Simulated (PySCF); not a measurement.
Donors bound to B(CH3)3. Gas-phase values, no solvent. One relaxed conformer stands for each flexible species; it need not be the lowest. Strings in code marks are SMILES.

Computed with B3LYP-D3(BJ)/def2-TZVP // B3LYP-D3(BJ)/def2-SVP in PySCF. B3LYP has the VWN-RPA correlation part, as in Gaussian. Excitations are Tamm–Dancoff values on a coarser integration grid. The basis has no diffuse functions, so Rydberg states are missing or too high.

```csv
species,S1 excitation (TDA) (eV),T1 excitation (TDA) (eV),dipole moment (D),HOMO (eV),S1 oscillator strength
free base H2O (`O`),–,–,2.10,-8.61,–
free base N(CH3)3 (`CN(C)C`),[?],5.55,[?],-5.89,0.048
free base O(CH3)2,7.13,6.88,1.19,-7.21,[?]
adduct with CO,[?],–,1.08,[?],0.000
free base NCH,7.80,–,3.04,-10.11,0.000
adduct with H2S,5.95,5.40,–,[?],0.000
free base H2S,–,–,[?],-7.22,–
adduct with S(CH3)2 ([B(CH3)3(S(CH3)2)]),6.08,5.60,–,-7.17,0.000
```

Q: Some entries are withheld; supply them.

A: 
- free base N(CH3)3 (`CN(C)C`), S1 excitation (TDA) (eV): 5.74
- free base N(CH3)3 (`CN(C)C`), dipole moment (D): 0.42
- free base O(CH3)2, S1 oscillator strength: 0.063
- adduct with CO, S1 excitation (TDA) (eV): 5.18
- adduct with CO, HOMO (eV): -8.11
- adduct with H2S, HOMO (eV): -7.32
- free base H2S, dipole moment (D): 1.11
